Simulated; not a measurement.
The input, for the program:

```yaml
crystal:
  periodic: [false, false, false]
  atoms:
    - {symbol: Al, position_ang: [0.000000, 0.053676, -0.031812]}
    - {symbol: H, position_ang: [0.000000, 0.222718, -1.583010]}
    - {symbol: H, position_ang: [0.000000, 0.325921, 2.466398]}
    - {symbol: H, position_ang: [0.000000, -1.985496, -0.031812]}
basis:
  gaussian: {orbitals: cc-pVDZ}
total_charge: 1
magnetization: {spin_polarized: false, initial_magnetization: 1}
correlation: {method: fic_mrcisd_q_relaxed, electrons: outside_noble_gas, active_space: {window: {electrons: 5, orbitals: 3}, states: [{multiplicity: 2, weights: [1, 1, 1, 1]}]}}
```

```sh
$ dft run in.yaml --threads 1 --pin off --events-out ev --progress --plain --max-ram 2393MiB
```

Output:

```
595 factors; integrals over basis functions are off by at most 2.6e-7 eV
mean field evaluation 1: about -6616.1143 eV, gradient 8.3e0 eV
mean field evaluation 2: about -6616.1143 eV, gradient 8.3e0 eV
mean field evaluation 4: about -6616.8684 eV, gradient 2.1e0 eV
mean field evaluation 8: about -6616.8243 eV, gradient 9.7e-1 eV
mean field evaluation 16: about -6617.3624 eV, gradient 9.5e-5 eV
mean field evaluation 32: about -6617.2020 eV, gradient 8.4e-1 eV
mean field -6617.36242373 eV, -243.1835836628 hartree, gradient 1.9e-6 eV, S^2 0.750000; 2 other end points of the search recorded, 0 dependent functions left out
reference -6617.36242373 eV, -243.1835836628 hartree; 8, 7 occupied and 25, 26 virtual orbitals, 595 factors
Error: 4 states are sought, and the space of determinants holds 3 states of this symmetry and spin
```

The run gave no result to rely on (stopped by an error).

Ran on 1 thread of Arm Neoverse V1, shared host: 0.33 s wall, 0.21 GiB peak host memory.
